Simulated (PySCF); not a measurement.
Gas-phase reaction: 6 CH₂CF₂ → 4 C₂HF₃ + C₄H₈ (isobutene)

Computed with PySCF (xtb for GFN2) and rigid-rotor harmonic-oscillator thermochemistry at 1 bar. † marks an energy on the PBE0/def2-TZVP geometry and frequencies; other levels use their own. MP2 freezes the core. 6-31G* has spherical d functions here. All species are closed-shell singlets. MP2 isn't extrapolated to the basis-set limit.

GFN2-xTB gives ΔH°(298 K) = 22 kJ.

What do MP2/def2-SVP†, HF/6-31G*, HF/def2-TZVP† give?

MP2/def2-SVP†: 100 kJ; HF/6-31G*: 121 kJ; HF/def2-TZVP†: 128 kJ. For scale, ΔH°(298 K) is 22 kJ at this level, 101 kJ at ωB97M-V/def2-TZVP†, and runs from 22 to 128 kJ over the 19 levels computed († marks an energy on the PBE0/def2-TZVP geometry).
